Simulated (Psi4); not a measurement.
**MP3/def2-SVPD run of NSF3 (thiazyl trifluoride)**

What is the energy change on altering one bond length of NSF3 (thiazyl trifluoride) at MP3/def2-SVPD? The job is set up through a Python script.

Program for the calculation: Psi4 1.11.

4 further runs of the same task are left out: 3 that didn't finish, 1 set aside as unsound or not needed. Runs told in other sessions of the task aren't counted.

## Step 1: The system as given

NSF3: 5 atoms, total charge 0, spin state singlet. SMILES: `N#S(F)(F)F`. The coordinates come from a PBE0-D4/def2-TZVP relaxation.

Bond lengths: N1–S2 1.409 Å, S2–F3 1.555 Å, S2–F4 1.555 Å, S2–F5 1.555 Å. Angles: N1–S2–F3 122.6°, N1–S2–F4 122.6°, N1–S2–F5 122.6°, F3–S2–F4 93.7°, F3–S2–F5 93.7°, F4–S2–F5 93.7°.

## Step 2: A single-point energy at MP3/def2-SVPD

Contents of calc.py:

```python
import psi4

psi4.set_memory(2200000000)
psi4.set_num_threads(1)
psi4.core.set_output_file('run.log', False)

mol = psi4.geometry("""
0 1
N
S 1 1.408711
F 2 1.554868 1 122.58122
F 2 1.554869 1 122.58005 3 119.99966
F 2 1.554866 1 122.582 4 119.99983
symmetry c1
no_reorient
no_com
""")

psi4.set_options({
    'basis': 'def2-SVPD',
    'puream': True,
    'e_convergence': 1e-09,
    'd_convergence': 1e-08,
    'scf_type': 'pk',
    'num_frozen_docc': 9,
    'mp_type': 'conv',
})

e_tot, wfn = psi4.energy('mp3', return_wfn=True)
print(f'total energy {e_tot:.8f} hartree = {e_tot * 27.211386:.5f} eV')
```

On the command line:

```bash
$ python calc.py
```

run.log:

```text
[...]
  Running in c1 symmetry.
[...]
  Nuclear repulsion =  284.226755891648281
[...]
  Multiplicity = 1
[...]
  Nalpha       = 25
  Nbeta        = 25
[...]
    Number of basis functions: 116
[...]
   @RHF iter   1:  -749.46738934985501    4.53883e-01   6.45263e-03 DIIS/ADIIS
[...]
   @RHF iter  11:  -749.70449293211300   -4.96811e-11   7.72581e-09 DIIS
[...]
    Orbital Energies [Eh]
    ---------------------
    Doubly Occupied:
       1A    -92.315178     2A    -26.414587     3A    -26.414563
       4A    -26.414561     5A    -15.612566     6A     -9.303700
       7A     -6.994806     8A     -6.994806     9A     -6.993818
      10A     -1.781453    11A     -1.685930    12A     -1.685929
      13A     -1.290689    14A     -1.007047    15A     -0.889279
      16A     -0.889279    17A     -0.819997    18A     -0.796943
      19A     -0.796941    20A     -0.738728    21A     -0.738728
      22A     -0.731506    23A     -0.584224    24A     -0.488499
      25A     -0.488499
[...]
  @RHF Final Energy:  -749.70449293211300
   => Energetics <=
    Nuclear Repulsion Energy =            284.2267558916482812
    One-Electron Energy =               -1602.1179859509379639
    Two-Electron Energy =                 568.1867371271766842
    Total Energy =                       -749.7044929321129985
[...]
 Multipole Moments:
 ------------------------------------------------------------------------------------
     Multipole            Electronic (a.u.)      Nuclear  (a.u.)        Total (a.u.)
 ------------------------------------------------------------------------------------
 L = 1.  Multiply by 2.5417464519 to convert [e a0] to [Debye]
 Dipole X            :          0.0000054           -0.0000156           -0.0000102
 Dipole Y            :          0.0000019           -0.0000025           -0.0000006
 Dipole Z            :          2.4506939           -1.6024420            0.8482518
 Magnitude           :                                                    0.8482518
[...]
	SCS-MP2 Total Energy (a.u.)        :  -750.59193770438492
	SOS-MP2 Total Energy (a.u.)        :  -750.57156867846322
[...]
	SOS-PI-MP2 Total Energy (a.u.)     :  -750.63826681279784
[...]
	MP2 Total Energy (a.u.)            :  -750.63267575622854
[...]
	SCS-MP3 Total Energy (a.u.)        :  -750.58787124302933
[...]
	MP3 Total Energy (a.u.)            :  -750.61640991080606
[...]
```

On the terminal:

```text
total energy -750.61640991 hartree = -20425.31287 eV
```

It took 22 s on 1 thread of Intel Xeon Platinum 8488C (Sapphire Rapids), shared host; peak memory 1.3 GiB.

## Step 3: The distorted shape at the same level

Contents of f3ns.xyz:

```xyz
5
F3NS
N     -0.985088    -1.518749     2.476545
S     -0.682798    -1.515159     1.100655
F      0.387912    -2.453899     0.476185
F     -1.744078    -1.832209     0.009425
F      0.482210     1.261610    -0.522150
```

Contents of calc.py:

```python
import psi4

psi4.set_memory('2200 MB')
psi4.set_num_threads(1)
psi4.set_output_file('run.log', False)

with open('f3ns.xyz') as f:
    atoms = ''.join(f.readlines()[2:])
molecule = psi4.geometry('0 1\n' + atoms + 'symmetry c1\nno_reorient\nno_com')

psi4.set_options({
    'basis': 'def2-SVPD',
    'reference': 'rhf',
    'puream': True,
    'e_convergence': 1e-09,
    'd_convergence': 1e-08,
    'scf_type': 'pk',
    'num_frozen_docc': 9,
    'mp_type': 'conv',
})

e = psi4.energy('mp3', molecule=molecule)
print('E =', round(e, 9))
for k, v in sorted(psi4.core.scalar_variables().items()):
    print(f'{k:45s} {v:18.10f}')
```

On the command line:

```bash
$ python calc.py
```

run.log:

```text
[...]
  Running in c1 symmetry.
[...]
  Nuclear repulsion =  236.845827014018766
[...]
  Multiplicity = 1
[...]
  Nalpha       = 25
  Nbeta        = 25
[...]
    Number of basis functions: 116
[...]
   @RHF iter   1:  -749.11356039451789   -2.31954e-02   7.21129e-03 ADIIS/DIIS
[...]
   @RHF iter  21:  -749.46611932929250   -5.47971e-11   7.10210e-09 DIIS
[...]
    Orbital Energies [Eh]
    ---------------------
    Doubly Occupied:
       1A    -92.358672     2A    -26.510356     3A    -26.510340
       4A    -26.120588     5A    -15.795932     6A     -9.363066
       7A     -7.052955     8A     -7.051445     9A     -7.050947
      10A     -1.834474    11A     -1.767157    12A     -1.430500
      13A     -1.310848    14A     -1.065239    15A     -0.942692
      16A     -0.915302    17A     -0.893742    18A     -0.850007
      19A     -0.819141    20A     -0.738879    21A     -0.662759
      22A     -0.637510    23A     -0.455106    24A     -0.455090
      25A     -0.381704
[...]
  @RHF Final Energy:  -749.46611932929250
   => Energetics <=
    Nuclear Repulsion Energy =            236.8458270140187665
    One-Electron Energy =               -1506.6749830144524367
    Two-Electron Energy =                 520.3630366711411170
    Total Energy =                       -749.4661193292924963
[...]
 Multipole Moments:
 ------------------------------------------------------------------------------------
     Multipole            Electronic (a.u.)      Nuclear  (a.u.)        Total (a.u.)
 ------------------------------------------------------------------------------------
 L = 1.  Multiply by 2.5417464519 to convert [e a0] to [Debye]
 Dipole X            :         47.1305645          -48.5394826           -1.4089181
 Dipole Y            :        113.7881619         -117.3411624           -3.5530005
 Dipole Z            :        -63.7144322           65.4174713            1.7030391
 Magnitude           :                                                    4.1844002
[...]
	SCS-MP2 Total Energy (a.u.)        :  -750.42027214702057
	SOS-MP2 Total Energy (a.u.)        :  -750.40229694372692
[...]
	SOS-PI-MP2 Total Energy (a.u.)     :  -750.47431060637575
[...]
	MP2 Total Energy (a.u.)            :  -750.45622255360797
[...]
	SCS-MP3 Total Energy (a.u.)        :  -750.40554590383135
[...]
	MP3 Total Energy (a.u.)            :  -750.39731758085111
[...]
```

Run time: 20 s. Hardware: 1 thread of Intel Xeon Platinum 8488C (Sapphire Rapids), shared host; peak memory 1.3 GiB.

## Step 4: Outcome

Level: MP3/def2-SVPD, 9 core orbitals frozen.

| quantity | value |
| --- | --- |
| first shape: total energy | -750.61641 Eh |
| first shape: HOMO energy (Hartree–Fock orbitals) | -13.29 eV |
| first shape: LUMO energy (Hartree–Fock orbitals) | 1.65 eV |
| first shape: HOMO–LUMO gap (Hartree–Fock orbitals) | 14.94 eV |
| first shape: correlation energy (9 core orbitals frozen) | -911.9 mEh |
| distorted shape: total energy | -750.39732 Eh |
| distorted shape: HOMO energy (Hartree–Fock orbitals) | -10.39 eV |
| distorted shape: LUMO energy (Hartree–Fock orbitals) | -5.08 eV |
| distorted shape: HOMO–LUMO gap (Hartree–Fock orbitals) | 5.31 eV |
| distorted shape: correlation energy (9 core orbitals frozen) | -931.2 mEh |
| energy change with the S2–F5 bond stretched from 1.555 to 3.421 Å | 5.962 eV |

One bond (distorted shape) is far stretched, which a spin-restricted single reference describes badly; perturbation theory on it can break down and give far too much correlation. With the S2–F5 bond stretched from 1.555 to 3.421 Å the energy rises by 5.96 eV (137 kcal/mol). The first shape isn't relaxed at this level, so the change isn't measured from a minimum. A restricted reference can't describe the breaking bond well at this length.
